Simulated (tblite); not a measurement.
Species: C4H9FS.
Atom-mapped SMILES: `[CH3:1][CH2:2][CH2:3][S:4][CH2:5][F:6]` (hydrogens: H7, H8, H9 on C1; H10, H11 on C2; H12, H13 on C3; H14, H15 on C5)

Computed with GFN2-xTB (tblite), gas phase: Langevin dynamics at 200 K from the optimised GFN2-xTB geometry, time step 0.5 fs, friction 0.01 fs⁻¹, 2000 steps. The instantaneous temperature is 2·E(kin)/(3Nk) with all 3N coordinates.

```tsv
t (fs)	T (K)	E(pot) above start (eV)	C1–C2 (Å)	C2–C3 (Å)	C3–S4 (Å)	S4–C5 (Å)	C5–F6 (Å)	C1–H7 (Å)	C1–C2–C3–S4 (°)
0	160	0.000	1.524	1.520	1.827	1.812	1.364	1.088	178
25	76	0.276	1.548	1.502	1.846	1.824	1.379	1.082	173
50	162	0.208	1.523	1.476	1.840	1.788	1.382	1.101	175
75	172	0.283	1.520	1.505	1.807	1.805	1.372	1.100	172
100	180	0.228	1.533	1.565	1.803	1.829	1.342	1.077	170
125	148	0.287	1.521	1.562	1.839	1.785	1.366	1.091	164
150	155	0.288	1.513	1.522	1.836	1.861	1.410	1.128	161
175	165	0.293	1.516	1.537	1.798	1.747	1.396	1.088	164
200	147	0.340	1.525	1.520	1.828	1.911	1.320	1.061	164
225	131	0.351	1.516	1.527	1.824	1.771	1.333	1.074	167
250	198	0.258	1.498	1.535	1.831	1.859	1.378	1.094	174
275	134	0.387	1.476	1.532	1.834	1.774	1.380	1.087	177
300	180	0.387	1.549	1.565	1.831	1.853	1.369	1.070	176
325	199	0.382	1.582	1.536	1.835	1.804	1.332	1.106	170
350	189	0.396	1.521	1.499	1.797	1.879	1.324	1.060	174
375	198	0.279	1.514	1.535	1.835	1.801	1.383	1.083	-179
400	120	0.503	1.520	1.535	1.893	1.834	1.379	1.102	-175
425	216	0.345	1.546	1.554	1.828	1.792	1.338	1.095	178
450	235	0.367	1.548	1.535	1.829	1.855	1.357	1.069	165
475	268	0.314	1.517	1.535	1.816	1.812	1.368	1.090	157
500	264	0.306	1.486	1.570	1.860	1.833	1.360	1.091	162
525	244	0.412	1.509	1.534	1.769	1.844	1.384	1.106	166
550	220	0.455	1.552	1.501	1.882	1.829	1.377	1.076	172
575	256	0.441	1.578	1.497	1.806	1.866	1.355	1.087	169
600	308	0.487	1.511	1.548	1.918	1.844	1.365	1.111	166
625	272	0.419	1.480	1.546	1.767	1.836	1.340	1.090	170
650	306	0.385	1.503	1.551	1.809	1.778	1.332	1.078	-178
675	276	0.299	1.545	1.525	1.859	1.830	1.403	1.086	-168
700	228	0.411	1.549	1.528	1.836	1.812	1.379	1.115	-157
725	279	0.309	1.550	1.540	1.822	1.827	1.347	1.091	-152
750	238	0.367	1.499	1.575	1.818	1.793	1.416	1.091	-154
775	195	0.435	1.491	1.548	1.824	1.833	1.372	1.095	-158
800	210	0.352	1.522	1.529	1.817	1.823	1.333	1.083	-161
825	200	0.268	1.545	1.554	1.856	1.823	1.373	1.068	-162
850	160	0.312	1.501	1.508	1.796	1.775	1.380	1.089	-166
875	164	0.332	1.498	1.505	1.891	1.866	1.364	1.122	-179
900	192	0.293	1.534	1.576	1.803	1.832	1.370	1.089	174
925	198	0.314	1.578	1.530	1.851	1.783	1.361	1.059	165
950	240	0.322	1.558	1.496	1.809	1.847	1.358	1.109	152
975	228	0.343	1.526	1.561	1.851	1.829	1.364	1.127	144
1000	184	0.425	1.500	1.547	1.815	1.811	1.362	1.052	148
```

**Question.** From 500 fs on, how do temperature and potential energy compare with equipartition?

**Answer.** The mean temperature of these 21 frames is 232 K against the target 200 K, and the mean potential energy 0.37 eV against 39 × kT/2 = 0.34 eV for 39 classical harmonic modes. For 15 atoms in a canonical ensemble the temperature itself scatters by T·√(2/(3N)) = 42 K; here its standard deviation is 42 K. The whole run lasts only 10 friction times of 100 fs, so these averages carry a wide statistical error.

**Question.** What are the kinetic and total energies of the listed frame with the highest potential energy?

**Answer.** The one at 400 fs, 0.503 eV above the start. Its kinetic energy is 3NkT/2 = 0.234 eV at 120 K, so the sum is 0.74 eV; over the listed frames the sum runs from 0.31 to 1.08 eV, since the thermostat adds and removes energy.

**Question.** How much do the listed bonds fluctuate from 500 fs on?

**Answer.** 
| bond | at the start (Å) | mean (Å) | standard deviation (Å) |
| --- | --- | --- | --- |
| C1–C2 | 1.524 | 1.524 | 0.029 |
| C2–C3 | 1.520 | 1.537 | 0.024 |
| C3–S4 | 1.827 | 1.831 | 0.037 |
| S4–C5 | 1.812 | 1.824 | 0.025 |
| C5–F6 | 1.364 | 1.367 | 0.020 |
| C1–H7 | 1.088 | 1.091 | 0.019 |

The motion is classical and holds no zero-point motion.

The cost below is that of the whole dynamics run. The run took 8.9 s of wall time on one thread of an Intel Xeon Platinum 8488C, no GPU, shared host with 192 logical CPUs at a one-minute load of 48, and the process peaked at 0.18 GiB of memory.
